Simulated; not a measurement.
## Scan of BSiH₂ (H-bridged), doublet

Starting geometry (PBE0/def2-TZVP stationary point for this spin, not checked as a minimum):

```yaml
atoms:
  - { symbol: Si, position_ang: [0.0000, -0.0053, 0.5948] }
  - { symbol: B, position_ang: [0.0000, -0.0779, -1.2479] }
  - { symbol: H, position_ang: [0.0000, 1.1505, -0.7602] }
  - { symbol: H, position_ang: [0.0000, -0.1670, -2.4296] }
```

From there H4 moves along the line of the two atoms named below, all else staying in place; atoms are numbered as listed. Energies are in kcal/mol, counted from the starting geometry at the same level.

Basis cc-pVDZ. Only valence electrons are correlated (noble-gas cores frozen). Prefix R: restricted or restricted open-shell reference; prefix U: unrestricted. Active spaces: valence = (9e, 10o) chosen from the atoms' valence shells.

Unrestricted rows (U) aren't spin-pure: their determinants' ⟨S²⟩ exceeds S(S+1) by up to 0.63, so they mix in states of higher spin. For open shells CISD is restricted-active-space CI with the open shells as a complete middle space. Runs in a small pair space aren't shown, since their orbitals change along the scan. A value is left out where its run failed or describes another state than the reference as far as symmetry and spin tell, or, spin-broken singlets apart, can't be checked.

Full CI isn't at hand for all of this; RCCSDTQ serves as the reference, and is uncertain by the last step of the cluster series or more. The frozen core follows each run's orbitals, which can shift R against U totals by a few meV.

```tsv
distance B2-H4 (Å)	RCCSDTQ	error UHF	error CISD	error RCCSD(T)	error UCCSD(T)	error CASSCF (valence space)	error MRCISD+Q (valence space)
1.047	8.7	-1.0	-0.4	0.0	0.0	0.9	0.0
1.185	0.0	0.0	0.0	0.0	0.0	0.0	0.0
1.298	2.3	1.0	0.4	0.0	0.0	-0.8	0.0
1.601	25.0	4.6	1.9	0.1	0.1	-3.2	0.0
2.142	68.4	3.9	7.7	0.6	1.5	-6.7	0.0
3.249	–	–	–	–	–	–	–
```

Errors are those of relative energies. In total energy the starting point itself misses RCCSDTQ by: UHF 125.1, CISD 14.3, RCCSD(T) 1.1, UCCSD(T) 1.1, CASSCF (valence space) 72.7, MRCISD+Q (valence space) 0.2 kcal/mol.

Spread of the error over the points with a reference, to 2.142 Å (largest less smallest): MRCISD+Q (valence space) 0.0, RCCSD(T) 0.6, UCCSD(T) 1.5, UHF 5.6, CASSCF (valence space) 7.6, CISD 8.1 kcal/mol.

Going outwards, the relative energy of UCCSD(T) first misses by more than 1.0 kcal/mol at 2.142 Å.

Going outwards, the relative energy of CASSCF (valence space) first misses by more than 1.0 kcal/mol at 1.601 Å.

Time and hardware: 120 timed runs behind this (inputs of 4 atoms) needed 0.4 to 85 s of wall time each (median 2.3 s), on 1 to 2 threads of AMD EPYC 7R13, plus one NVIDIA H100 GPU for 12 of the runs. Among them: PBE0/cc-pVDZ (6 runs), 0.97 to 4.7 s each on one thread; PBE/cc-pVDZ (6 runs), 1.2 to 4.2 s each on one thread; CCSD(T)/cc-pVDZ (12 runs), 1.3 to 9.5 s each on one thread; CCSDT(Q)/cc-pVDZ (12 runs), 11 to 42 s each on one thread; CCSDTQ/cc-pVDZ (6 runs), 19 to 85 s each on one NVIDIA H100 GPU, with 2 threads. The times give a sense of scale, and aren't a controlled comparison. The hosts and some GPUs were shared with other jobs. The program was a development build.
